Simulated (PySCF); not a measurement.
**Unknown compound**

Molecular formula: C3H4N2O. Simulated spectra:

$^{1}$H NMR (600 MHz, computed): δ 8.14 (s, 1H), 2.55 (s, 3H).

$^{13}$C{$^{1}$H} NMR (computed): δ 187.0, 167.6, 13.4.

PySCF calculation with PBE0-D3(BJ)/def2-SVP geometry, shielding tensors at B3LYP/pcSseg-2 (GIAO) and spin–spin couplings from B3LYP/pcJ-1 (spin–dipole term only in couplings to heteroatoms); one computed conformer, no relativistic terms, gas phase, averaged over atoms made equivalent by symmetry, fast rotation or ring inversion.

References, each an isolated molecule treated in the same way: $^{1}$H (31.39 ppm) and $^{13}$C (179.19 ppm) vs TMS.

Question: Propose a structure and justify it.

Answer: 
Rings plus π bonds: 3 (1 ring in the answer). 3 carbon signals for 3 carbons: no two carbons are equivalent. Carbon types of the structure: 1 × C, 1 × CH, 1 × CH3, which accounts for all hydrogens. δC 187.0: substituted aromatic carbon next to the ring oxygen. δC 167.6: aromatic CH between two ring heteroatoms. δC 13.4: methyl carbon on an aromatic ring; aliphatic region, no heteroatom directly attached. δH 8.14: hydrogen on an aromatic CH between two ring heteroatoms; aromatic region. δH 2.55: hydrogen on a methyl carbon on an aromatic ring; benzylic-type position, deshielded by the ring.

These data were computed for `Cc1ncno1`.

This is the structure that produced the data.

Shifts are as computed. Against solution values, carbons near 30 ppm lie about +3 ppm off and those near 130 ppm about +8 ppm. Of 1211 compounds with measured shifts, 218 miss one by over three times the rms of a fit or turn the order of signals round; such compounds aren't used in these exercises.

Wall-clock times with 10 atoms in the input: B3LYP/pcJ-1 indirect spin-spin coupling, 20 s; B3LYP/pcSseg-2 NMR shielding, 26 s. They ran on one thread of Arm Neoverse V1. The times give a sense of scale, and aren't a controlled comparison. The hosts were shared, so the times are rough.
